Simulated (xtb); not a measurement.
xtb input:

```bash
xtb mol.xyz --gfnff --opt tight --chrg 0 --uhf 0
```
mol.xyz:
```
5

C     -0.00000000     0.00000000    -0.00000000
Cl     1.03270813     1.04102812     1.00808710
Cl    -1.00558480    -1.02967179     1.04644180
Cl    -1.04891159     1.01361708    -1.01923016
Cl     1.02178826    -1.02497341    -1.03529874
```

Question: Predict the final energy.

Answer: -0.33737 Eh (GFN-FF).
